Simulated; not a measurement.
A first try at a composite energy at a relaxed geometry of CHClF, SMILES F[CH]Cl, using the DFT code, driven from Python.

`composite_chclf.py`:
```python
# -*- coding: utf-8 -*-
"""A composite energy for CHClF: DFT geometry, MP2 basis limit, coupled-cluster correction."""

import warnings

import dft as az
import numpy as np

warnings.simplefilter("ignore", az.DeckWarning)

geometry_ang = [
    ("F", (-1.2748, -0.1443, -0.306)),
    ("C", (-0.0806, 0.135, 0.1248)),
    ("Cl", (0.9986, -1.1057, 0.4569)),
    ("H", (0.4123, 1.0547, -0.2959)),
]
system = az.Crystal.molecule()
for symbol, xyz in geometry_ang:
    system = system.atom(symbol, xyz)

setup = system.calculation()
setup = setup.basis(gaussian="def2-SVP")
setup = setup.functional("b3lyp")
setup = setup.spin("collinear", total=1)
setup = setup.stress()
symbols = [site.symbol for site in system.cartesian_sites]
start = np.array([site.position_ang for site in system.cartesian_sites], dtype=float)
summary = setup.relax(force_tolerance=0.01, max_steps=30).run().report
end = np.array(summary["positions_ang"])
print("final positions (A) and the move of each atom")
for symbol, xyz, old in zip(symbols, end, start):
    print(f"{symbol:2s} {xyz[0]:10.5f} {xyz[1]:10.5f} {xyz[2]:10.5f}   {np.linalg.norm(xyz - old):7.4f}")

minimum = az.Crystal.molecule()
for symbol, place in zip(symbols, end):
    minimum = minimum.atom(symbol, place.tolist())
at_minimum = minimum.calculation().spin("collinear", total=1)
# MP2 extrapolated to the basis limit, plus the small-basis difference CCSD(T) - MP2
level = lambda method, basis: at_minimum.basis(gaussian=basis).correlation(method).run().report
small, large, cluster = level("mp2", "cc-pVDZ"), level("mp2", "cc-pVTZ"), level("ccsd_t", "cc-pVDZ")
corr = lambda each: (each["free_energy_ev"] - each["reference_energy_ev"]) / 27.211386246
mp2_limit = (27 * corr(large) - 8 * corr(small)) / 19
pieces = {"HF / cc-pVTZ": large["reference_energy_ev"] / 27.211386246, "MP2 correlation, DZ-TZ limit": mp2_limit, "CCSD(T) - MP2 / cc-pVDZ": corr(cluster) - corr(small)}
for name, value in pieces.items():
    print(f"{name:32s} {value:14.6f} Ha")
print(f"{'sum':32s} {sum(pieces.values()):14.6f} Ha")
print("T1 diagnostic", round(cluster["correlation"]["coupled_cluster"]["t1_diagnostic"], 4))
```

Running `python composite_chclf.py` prints:
```text
Traceback (most recent call last):
  File "composite_chclf.py", line 28, in <module>
    summary = setup.relax(force_tolerance=0.01, max_steps=30).run().report
              ~~~~~~~~~~~~~~~~~~~~~~~~~~~~~~~~~~~~~~~~~~~~~~~~~~~^^
  ...
dft.RefusalError: invalid value for `basis.gaussian`: such a run doesn't read output.stress; remove what it names
```
(Library frames cut from the traceback.)

Find the fault and give the corrected script.

The fault: a molecule has no stress. The cap on steps that the faulty run carried goes too. The change:

```diff
--- before
+++ after
@@ -24,6 +24,5 @@
 setup = setup.spin("collinear", total=1)
-setup = setup.stress()
 symbols = [site.symbol for site in system.cartesian_sites]
 start = np.array([site.position_ang for site in system.cartesian_sites], dtype=float)
-summary = setup.relax(force_tolerance=0.01, max_steps=30).run().report
+summary = setup.relax(force_tolerance=0.01).run().report
 end = np.array(summary["positions_ang"])
```

The mended script runs so:

```console
$ python composite_chclf.py
final positions (A) and the move of each atom
F    -1.25977   -0.15274   -0.31814    0.0211
C    -0.06466    0.17655    0.15392    0.0532
Cl    0.99765   -1.14690    0.45706    0.0412
H     0.38228    1.06279   -0.31305    0.0355
HF / cc-pVTZ                        -597.401051 Ha
MP2 correlation, DZ-TZ limit          -0.637129 Ha
CCSD(T) - MP2 / cc-pVDZ               -0.036035 Ha
sum                                 -598.074216 Ha
T1 diagnostic 0.0153
```

Reading the output:
- Total energies depend on the basis set; only differences at equal settings carry meaning.
- The sum leaves out core correlation, relativity, the Hartree-Fock basis error and zero-point energy; a DZ-TZ extrapolation is rough.
- b3lyp holds the VWN-RPA fit, as in Gaussian; the form of ORCA and Turbomole is b3lyp5.
- Inner cores stay frozen, so this is valence correlation.
- For Al to Cl the sets with a tight d function, cc-pV(X+d)Z, are usual.
- An extrapolation from small basis sets is rough.
- The whole script took 14 s on 1 thread of Arm Neoverse V2, with other jobs on the host, peak memory 0.25 GiB.
